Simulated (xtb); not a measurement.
xtb input (GFN-FF):

```bash
xtb mol.xyz --gfnff --opt tight --chrg 0 --uhf 0
```
mol.xyz:
```
5

C      0.00394345     0.00524516     0.76725426
Cl    -0.01752138     1.48253369    -0.22626440
Cl     0.01529894    -1.48548974    -0.20614288
H     -0.89039947    -0.00050138     1.37837936
H      0.90452024     0.01928333     1.36901878
```

Output:

```
           -------------------------------------------------
          |                Calculation Setup                |
           -------------------------------------------------

          ==================== Thresholds ====================
          CN  :   150.00000
          rep :   500.00000
          disp:  2500.00000
          HB1 :   250.00000
          HB2 :   450.00000

          Pauling EN used:
          Z : 1  EN :  2.20
          Z : 6  EN :  2.55
          Z :17  EN :  3.16
          electric field strengths (au): 0.000

           -------------------------------------------------
          |           Force Field Initialization            |
           -------------------------------------------------

          distances ...
          ----------------------------------------
          generating topology and atomic info file ...
          pair mat ...
          computing topology distances matrix with Floyd-Warshall algo ...
          making topology EEQ charges ...
          #fragments for EEQ constrain: 1
          ----------------------------------------
          generating topology and atomic info file ...
          pair mat ...
          computing topology distances matrix with Floyd-Warshall algo ...
          making topology EEQ charges ...
          #fragments for EEQ constrain: 1
          rings ...
          # BATM   0
          # H in HB   2

  atom   neighbors  erfCN metchar sp-hybrid imet pi  qest     coordinates
    1  C       4    3.48   0.00         3    0    0   0.014    0.007452    0.009912    1.449900
    2  Cl      1    1.06   0.00         0    0    0  -0.079   -0.033111    2.801583   -0.427578
    3  Cl      1    1.06   0.00         0    0    0  -0.079    0.028911   -2.807169   -0.389554
    4  H       1    0.97   0.00         0    0    0   0.072   -1.682611   -0.000947    2.604759
    5  H       1    0.97   0.00         0    0    0   0.072    1.709296    0.036440    2.587071

          #atoms :   5
          #bonds :   4
          #angl  :   6
          #tors  :   0
          #nmol  :   1
          #optfrag :   1
           -------------------------------------------------
          |                   G F N - F F                   |
          |          A general generic force-field          |
          |                  Version 1.0.3                  |
           -------------------------------------------------
          Number of HB bonds (bound hydrogen)     12
          Number of HB bonds (unbound hydrogen)   0
          Number of XB bonds                      0

[...]
------------------------------------------------------------------------
 total energy gain   :        -0.0010756 Eh       -0.6749 kcal/mol
 total RMSD          :         0.0655603 a0        0.0347 Å
 total power (kW/mol):        -0.4706505 (step)-2181.8228 (real)
------------------------------------------------------------------------

 ANCopt (total)                0 d,  0 h,  0 min,  0.001 sec
 optimizer setup                ...        0 min,  0.000 sec (  7.191%)
 model hessian                  ...        0 min,  0.000 sec (  9.032%)
 ANC generation                 ...        0 min,  0.000 sec (  8.759%)
 coordinate transformation      ...        0 min,  0.000 sec (  2.373%)
 single point calculation       ...        0 min,  0.000 sec ( 18.974%)
 optimization log               ...        0 min,  0.000 sec ( 14.415%)
 hessian update                 ...        0 min,  0.000 sec (  1.229%)
 rational function              ...        0 min,  0.000 sec ( 19.402%)

================
 final structure:
================
5
 xtb: 6.7.1
C            0.00391540726182        0.00520786054306        0.76179855984705
Cl          -0.01709724992181        1.43601599922633       -0.24325716733702
Cl           0.01469690303749       -1.43920868455426       -0.22376477180289
H           -0.87847087963241       -0.00023406429316        1.39835286933307
H            0.89279759925491        0.01928994907803        1.38911562995979

 Bond Distances (Angstroems)
 ---------------------------
C1-Cl2=1.7487        C1-Cl3=1.7487        C1-H4=1.0880         C1-H5=1.0880         Cl2-C1=1.7487        Cl3-C1=1.7487
H4-C1=1.0880         H5-C1=1.0880
 C  H  Rav=1.0880 sigma=0.0000  Rmin=1.0880  Rmax=1.0880     2
 Cl C  Rav=1.7487 sigma=0.0000  Rmin=1.7487  Rmax=1.7487     2

 selected bond angles (degree)
 --------------------
Cl3-C1-Cl2=110.61              H4-C1-Cl2=109.31               H4-C1-Cl3=109.31               H5-C1-Cl2=109.31
H5-C1-Cl3=109.31               H5-C1-H4=108.98

 selected dihedral angles (degree)
 ---------------------------------

           -------------------------------------------------
          |                Final Singlepoint                |
           -------------------------------------------------
         :::::::::::::::::::::::::::::::::::::::::::::::::::::
         ::                     SUMMARY                     ::
         :::::::::::::::::::::::::::::::::::::::::::::::::::::
         :: total energy              -0.480828207819 Eh    ::
         :: gradient norm              0.000116496763 Eh/a0 ::
         ::.................................................::
         :: bond energy               -0.491698198784 Eh    ::
         :: angle energy               0.000059291244 Eh    ::
         :: torsion energy             0.000000000000 Eh    ::
         :: repulsion energy           0.019343575063 Eh    ::
         :: electrostat energy        -0.006639711805 Eh    ::
         :: dispersion energy         -0.001893163538 Eh    ::
         :: HB energy                  0.000000000000 Eh    ::
         :: XB energy                  0.000000000000 Eh    ::
         :: bonded atm energy          0.000000000000 Eh    ::
         :: external energy            0.000000000000 Eh    ::
         :: add. restraining           0.000000000000 Eh    ::
         :: total charge               0.000000000000 e     ::
         :::::::::::::::::::::::::::::::::::::::::::::::::::::

           -------------------------------------------------
          |                Property Printout                |
           -------------------------------------------------

molecular dipole:
                 x           y           z       tot (Debye)
 q only:        0.003       0.004       0.516       1.313
           -------------------------------------------------
          |                Geometry Summary                 |
           -------------------------------------------------

      molecular mass/u    :       84.9324926
   center of mass at/Å    :       -0.0002782      -0.0003701      -0.0541364
  moments of inertia/u·Å² :        0.1608596E+02   0.1481493E+03   0.1610725E+03
rotational constants/cm⁻¹ :        0.1047972E+01   0.1137881E+00   0.1046587E+00

 * 4 selected distances

     #   Z          #   Z                                           value/Å
     1   6 C        2  17 Cl                                      1.7486541
     1   6 C        3  17 Cl                                      1.7486541 (max)
     1   6 C        4   1 H                                       1.0880426 (min)
     1   6 C        5   1 H                                       1.0880426

 * 2 distinct bonds (by element types)

   Z      Z             #   av. dist./Å        max./Å        min./Å
   1 H    6 C           2     1.0880426     1.0880426     1.0880426
   6 C   17 Cl          2     1.7486541     1.7486541     1.7486541

optimized geometry written to: xtbopt.xyz

           -------------------------------------------------
          | TOTAL ENERGY               -0.480828207819 Eh   |
          | GRADIENT NORM               0.000116496763 Eh/α |
           -------------------------------------------------
########################################################################
[WARNING] Runtime exception occurred
-1- gfnff_setup: Could not read topology file.
########################################################################

------------------------------------------------------------------------
Note: The following floating-point exceptions are signalling: IEEE_UNDERFLOW_FLAG IEEE_DENORMAL
normal termination of xtb
------------------------------------------------------------------------
 total:
 SCF:
 ANC optimizer:
```
